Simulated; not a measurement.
Born–Oppenheimer molecular dynamics of FH5Si (7 atoms, charge 0, multiplicity 1). It starts at the highest image of a converged band. Of that band: Neighbouring images differ by up to 1.4 eV, so the band resolves the path poorly. A vibrational analysis at the climbing image gives 2 clearly imaginary modes (1210i, 116i cm⁻¹): a point of higher order, so a lower path passes nearby.

Theory: RKS CAM-B3LYP-D4/def2-SVP.

| Item | Value |
| --- | --- |
| ensemble | NVE (velocity Verlet) |
| time step | 0.5 fs |
| steps asked | 200 |
| starting velocities drawn for | 100 K |
| seed | 8157 |

Frames 2.5 fs apart, positions in Å, forces in eV/Å.

Velocities at 45.0 fs (Å/ps):

```
Si 12.91 -0.50 -6.77
H 37.33 4.16 -31.01
H 16.64 -2.75 -16.25
H 13.29 1.72 6.41
H 25.84 8.51 -1.19
F -22.01 0.13 14.06
H -37.92 -0.13 -34.41
```

```xyz
7
Properties=species:S:1:pos:R:3:forces:R:3 time_fs=45.0 energy_less_start_eV=-1.257 T=2043
Si 0.220 0.000 -0.221 -0.02 0.29 0.37
H 0.824 0.004 1.113 0.29 0.08 0.48
H 1.337 0.003 -1.192 0.01 -0.04 -0.26
H -0.593 1.241 -0.320 -0.02 -0.12 -0.25
H -0.567 -1.238 -0.256 -0.23 -0.22 -0.38
F -2.421 0.001 1.182 0.45 0.04 -0.56
H -3.023 -0.035 1.867 -0.48 -0.03 0.60
7
Properties=species:S:1:pos:R:3:forces:R:3 time_fs=47.5 energy_less_start_eV=-1.230 T=2003
Si 0.253 -0.001 -0.237 0.60 0.64 -0.05
H 0.927 0.017 1.054 0.28 0.04 0.65
H 1.375 -0.004 -1.238 -0.36 0.00 -0.06
H -0.560 1.242 -0.312 -0.04 -0.12 -0.25
H -0.513 -1.228 -0.269 -0.50 -0.56 -0.31
F -2.474 0.002 1.216 0.86 0.05 -0.78
H -3.151 -0.037 1.817 -0.84 -0.05 0.79
7
Properties=species:S:1:pos:R:3:forces:R:3 time_fs=50.0 energy_less_start_eV=-1.211 T=1975
Si 0.286 0.000 -0.254 0.94 0.23 0.23
H 1.044 0.032 1.030 -0.14 -0.02 0.10
H 1.392 -0.012 -1.289 -0.50 0.04 0.05
H -0.530 1.236 -0.318 -0.09 -0.07 -0.20
H -0.486 -1.247 -0.301 -0.26 -0.18 -0.16
F -2.526 0.002 1.247 -1.66 -0.09 1.17
H -3.313 -0.042 1.804 1.72 0.09 -1.19
7
Properties=species:S:1:pos:R:3:forces:R:3 time_fs=52.5 energy_less_start_eV=-1.241 T=2018
Si 0.322 0.001 -0.270 0.80 -0.39 0.57
H 1.153 0.045 1.013 -0.55 -0.08 -0.40
H 1.381 -0.017 -1.337 -0.34 0.06 -0.04
H -0.505 1.225 -0.336 -0.11 -0.01 -0.12
H -0.474 -1.277 -0.342 0.13 0.41 0.02
F -2.582 0.003 1.281 -0.23 -0.01 0.13
H -3.392 -0.042 1.734 0.31 0.01 -0.16
7
Properties=species:S:1:pos:R:3:forces:R:3 time_fs=55.0 energy_less_start_eV=-1.199 T=1955
Si 0.359 0.001 -0.285 0.35 -0.57 0.55
H 1.231 0.054 0.973 -0.63 -0.11 -0.43
H 1.350 -0.019 -1.388 -0.02 0.08 -0.24
H -0.487 1.214 -0.361 -0.08 -0.01 -0.02
H -0.455 -1.284 -0.382 0.30 0.60 0.18
F -2.637 0.003 1.316 1.93 0.11 -0.79
H -3.463 -0.042 1.657 -1.84 -0.10 0.76
7
Properties=species:S:1:pos:R:3:forces:R:3 time_fs=57.5 energy_less_start_eV=-1.216 T=1981
Si 0.398 0.000 -0.299 -0.12 -0.22 -0.07
H 1.273 0.057 0.911 -0.28 -0.09 0.03
H 1.317 -0.016 -1.453 0.17 0.08 -0.27
H -0.473 1.202 -0.388 0.00 -0.04 0.08
H -0.420 -1.257 -0.411 0.14 0.26 0.26
F -2.689 0.004 1.349 -1.50 -0.08 0.43
H -3.606 -0.046 1.611 1.59 0.08 -0.46
7
Properties=species:S:1:pos:R:3:forces:R:3 time_fs=60.0 energy_less_start_eV=-1.200 T=1956
Si 0.435 -0.002 -0.314 -0.34 0.39 -1.08
H 1.300 0.054 0.851 0.26 -0.05 0.65
H 1.293 -0.008 -1.532 0.13 0.08 0.02
H -0.458 1.188 -0.411 0.08 -0.04 0.16
H -0.377 -1.216 -0.425 -0.21 -0.38 0.27
F -2.744 0.004 1.383 -1.17 -0.07 0.21
H -3.676 -0.047 1.547 1.26 0.07 -0.24
7
Properties=species:S:1:pos:R:3:forces:R:3 time_fs=62.5 energy_less_start_eV=-1.148 T=1878
Si 0.472 -0.002 -0.330 -0.26 0.62 -1.50
H 1.339 0.049 0.827 0.39 -0.02 0.65
H 1.276 0.004 -1.610 0.04 0.04 0.40
H -0.440 1.173 -0.423 0.10 0.03 0.22
H -0.347 -1.196 -0.423 -0.35 -0.67 0.26
F -2.802 0.004 1.417 2.27 0.12 -0.14
H -3.691 -0.045 1.469 -2.18 -0.12 0.11
7
Properties=species:S:1:pos:R:3:forces:R:3 time_fs=65.0 energy_less_start_eV=-1.187 T=1935
Si 0.509 -0.002 -0.350 -0.20 0.16 -0.94
H 1.399 0.042 0.839 -0.01 -0.01 -0.04
H 1.262 0.019 -1.665 0.07 -0.01 0.53
H -0.416 1.159 -0.423 0.06 0.12 0.24
H -0.334 -1.212 -0.405 -0.01 -0.26 0.24
F -2.856 0.004 1.451 -0.80 -0.05 -0.06
H -3.792 -0.047 1.395 0.89 0.05 0.03
7
Properties=species:S:1:pos:R:3:forces:R:3 time_fs=67.5 energy_less_start_eV=-1.138 T=1862
Si 0.545 -0.001 -0.371 -0.41 -0.40 -0.02
H 1.459 0.034 0.848 -0.34 0.00 -0.62
H 1.253 0.034 -1.691 0.23 -0.06 0.30
H -0.388 1.152 -0.409 0.04 0.15 0.22
H -0.322 -1.244 -0.374 0.40 0.31 0.14
F -2.910 0.005 1.485 -1.82 -0.10 -0.33
H -3.856 -0.048 1.325 1.89 0.10 0.30
7
Properties=species:S:1:pos:R:3:forces:R:3 time_fs=70.0 energy_less_start_eV=-1.147 T=1875
Si 0.580 -0.001 -0.393 -0.76 -0.54 0.65
H 1.501 0.027 0.823 -0.29 0.03 -0.66
H 1.258 0.045 -1.699 0.41 -0.08 -0.11
H -0.357 1.153 -0.381 0.07 0.09 0.16
H -0.288 -1.259 -0.334 0.50 0.50 -0.01
F -2.970 0.005 1.518 1.63 0.09 0.45
H -3.831 -0.043 1.267 -1.57 -0.09 -0.48
7
Properties=species:S:1:pos:R:3:forces:R:3 time_fs=72.5 energy_less_start_eV=-1.192 T=1943
Si 0.614 -0.002 -0.413 -0.95 -0.18 0.57
H 1.528 0.021 0.762 0.15 0.07 -0.16
H 1.286 0.052 -1.713 0.38 -0.08 -0.28
H -0.322 1.160 -0.344 0.12 -0.02 0.04
H -0.225 -1.247 -0.295 0.24 0.20 -0.14
F -3.025 0.005 1.552 0.20 0.01 0.06
H -3.870 -0.043 1.187 -0.14 -0.01 -0.08
```

Of the whole run (100 fs, mean temperature of the second half 1888 K): The conserved energy stayed within 0.15 meV per atom of its start (net change 0.058 meV per atom), so the integration is sound. The kinetic energy rose, since the run started high on the potential surface and went downhill. It ends in pieces (FH + H4Si), so much of that is their flight and rotation, not heat. A run of 0.1 ps of so small a system gives no equilibrium averages. The orbitals stay closed-shell, which can raise the energy where a bond breaks towards radicals; this wasn't checked here.

Run time: 4 min on 1 thread of Arm Neoverse V1, on a shared host, peak memory 0.11 GiB.
